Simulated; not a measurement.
Born–Oppenheimer molecular dynamics of BClFH₃ (6 atoms, charge 0, multiplicity 1). It starts at the highest image of a converged band, a first-order saddle point between two minima.

Level of theory: RKS r2SCAN-D4/def2-SVP.

```yaml
ensemble: NVE (velocity Verlet)
time_step: 0.5 fs
steps_asked: 200
starting_velocities_drawn_for: 300 K
seed: 5153
```

Frames 1 fs apart, positions in Å, forces in eV/Å.

Velocities at 25 fs (Å/ps):

```
B 0.14 10.36 3.86
F -0.24 5.92 -2.56
H 0.72 -14.28 10.07
H -13.49 9.23 -1.66
Cl 0.42 -4.83 -0.50
H 0.99 -47.64 15.87
```

```xyz
6
Properties=species:S:1:pos:R:3:forces:R:3 time_fs=25 energy_less_start_eV=-0.160 T=609
B 0.003 -0.088 0.073 0.06 0.10 1.36
F 0.012 0.151 1.510 -0.11 0.88 -1.74
H 1.036 -0.004 -0.535 0.22 0.34 0.23
H -1.031 -0.026 -0.546 -0.16 0.24 0.37
Cl 0.074 -2.176 0.550 -0.10 -1.06 0.76
H -0.020 -1.622 1.771 0.09 -0.50 -0.99
6
Properties=species:S:1:pos:R:3:forces:R:3 time_fs=26 energy_less_start_eV=-0.196 T=680
B 0.003 -0.078 0.077 -0.27 0.08 1.32
F 0.012 0.157 1.507 -0.11 0.87 -1.75
H 1.038 -0.017 -0.524 0.27 0.38 0.15
H -1.045 -0.016 -0.545 0.13 0.23 0.50
Cl 0.075 -2.181 0.549 -0.11 -1.11 0.72
H -0.018 -1.672 1.782 0.08 -0.44 -0.93
6
Properties=species:S:1:pos:R:3:forces:R:3 time_fs=27 energy_less_start_eV=-0.243 T=770
B 0.003 -0.068 0.083 -0.47 0.09 1.25
F 0.011 0.164 1.503 -0.11 0.86 -1.71
H 1.042 -0.026 -0.511 0.26 0.40 0.09
H -1.058 -0.004 -0.540 0.36 0.20 0.57
Cl 0.075 -2.186 0.549 -0.10 -1.24 0.46
H -0.016 -1.726 1.784 0.06 -0.31 -0.66
6
Properties=species:S:1:pos:R:3:forces:R:3 time_fs=28 energy_less_start_eV=-0.293 T=866
B 0.003 -0.057 0.089 -0.51 0.11 1.14
F 0.011 0.171 1.498 -0.10 0.85 -1.59
H 1.049 -0.031 -0.498 0.18 0.40 0.07
H -1.067 0.011 -0.530 0.49 0.17 0.58
Cl 0.075 -2.192 0.549 -0.07 -1.41 -0.01
H -0.013 -1.783 1.780 0.02 -0.12 -0.18
6
Properties=species:S:1:pos:R:3:forces:R:3 time_fs=29 energy_less_start_eV=-0.337 T=951
B 0.002 -0.046 0.097 -0.39 0.13 1.00
F 0.011 0.178 1.492 -0.10 0.83 -1.38
H 1.058 -0.033 -0.484 0.05 0.39 0.06
H -1.071 0.027 -0.514 0.51 0.14 0.51
Cl 0.076 -2.197 0.549 -0.04 -1.58 -0.59
H -0.011 -1.841 1.775 -0.03 0.08 0.40
6
Properties=species:S:1:pos:R:3:forces:R:3 time_fs=30 energy_less_start_eV=-0.375 T=1025
B 0.001 -0.035 0.106 -0.15 0.14 0.84
F 0.010 0.186 1.486 -0.09 0.83 -1.07
H 1.067 -0.030 -0.469 -0.09 0.37 0.06
H -1.071 0.045 -0.493 0.41 0.11 0.37
Cl 0.076 -2.204 0.549 -0.01 -1.67 -1.07
H -0.008 -1.899 1.773 -0.06 0.21 0.87
6
Properties=species:S:1:pos:R:3:forces:R:3 time_fs=31 energy_less_start_eV=-0.413 T=1098
B -0.001 -0.025 0.115 0.17 0.15 0.64
F 0.009 0.195 1.479 -0.08 0.83 -0.66
H 1.075 -0.024 -0.454 -0.22 0.34 0.05
H -1.067 0.063 -0.469 0.22 0.08 0.18
Cl 0.076 -2.211 0.548 -0.01 -1.64 -1.21
H -0.006 -1.954 1.780 -0.08 0.24 1.01
6
Properties=species:S:1:pos:R:3:forces:R:3 time_fs=32 energy_less_start_eV=-0.450 T=1170
B -0.002 -0.014 0.125 0.49 0.14 0.39
F 0.009 0.203 1.472 -0.06 0.85 -0.14
H 1.081 -0.015 -0.439 -0.31 0.30 0.03
H -1.061 0.082 -0.443 -0.03 0.05 -0.05
Cl 0.077 -2.218 0.547 -0.03 -1.54 -0.94
H -0.005 -2.008 1.796 -0.06 0.19 0.72
6
Properties=species:S:1:pos:R:3:forces:R:3 time_fs=33 energy_less_start_eV=-0.473 T=1214
B -0.003 -0.003 0.136 0.74 0.13 0.07
F 0.008 0.212 1.465 -0.04 0.88 0.46
H 1.084 -0.003 -0.423 -0.34 0.26 -0.03
H -1.055 0.102 -0.417 -0.28 0.03 -0.27
Cl 0.077 -2.226 0.546 -0.06 -1.41 -0.39
H -0.004 -2.059 1.818 -0.03 0.11 0.15
6
Properties=species:S:1:pos:R:3:forces:R:3 time_fs=34 energy_less_start_eV=-0.472 T=1213
B -0.003 0.009 0.146 0.84 0.12 -0.33
F 0.008 0.222 1.458 -0.01 0.92 1.12
H 1.083 0.011 -0.407 -0.29 0.20 -0.10
H -1.052 0.122 -0.395 -0.46 -0.01 -0.44
Cl 0.077 -2.234 0.545 -0.09 -1.30 0.22
H -0.004 -2.110 1.842 0.01 0.07 -0.47
6
Properties=species:S:1:pos:R:3:forces:R:3 time_fs=35 energy_less_start_eV=-0.454 T=1177
B -0.003 0.020 0.156 0.75 0.13 -0.83
F 0.007 0.232 1.452 0.02 0.96 1.82
H 1.081 0.028 -0.392 -0.19 0.14 -0.20
H -1.053 0.142 -0.376 -0.50 -0.05 -0.53
Cl 0.078 -2.243 0.544 -0.11 -1.24 0.69
H -0.003 -2.159 1.862 0.04 0.07 -0.95
6
Properties=species:S:1:pos:R:3:forces:R:3 time_fs=36 energy_less_start_eV=-0.432 T=1135
B -0.002 0.032 0.165 0.47 0.15 -1.39
F 0.006 0.243 1.446 0.04 1.00 2.49
H 1.076 0.046 -0.380 -0.05 0.08 -0.31
H -1.059 0.162 -0.362 -0.39 -0.11 -0.53
Cl 0.078 -2.251 0.543 -0.12 -1.21 0.93
H -0.002 -2.208 1.872 0.05 0.10 -1.20
```

Of the whole run (100 fs, mean temperature of the second half 1426 K): The conserved energy stayed within 0.089 meV per atom of its start (net change -0.024 meV per atom), so the integration is sound. The kinetic energy rose, since the run started high on the potential surface and went downhill. It ends in pieces (BFH2 + ClH), so much of that is their flight and rotation, not heat. A run of 0.1 ps of so small a system gives no equilibrium averages. The orbitals stay closed-shell, which can raise the energy where a bond breaks towards radicals; this wasn't checked here.

The run took 8.1 min on 1 thread of Arm Neoverse V1, with other jobs on the host, peak memory 0.11 GiB.
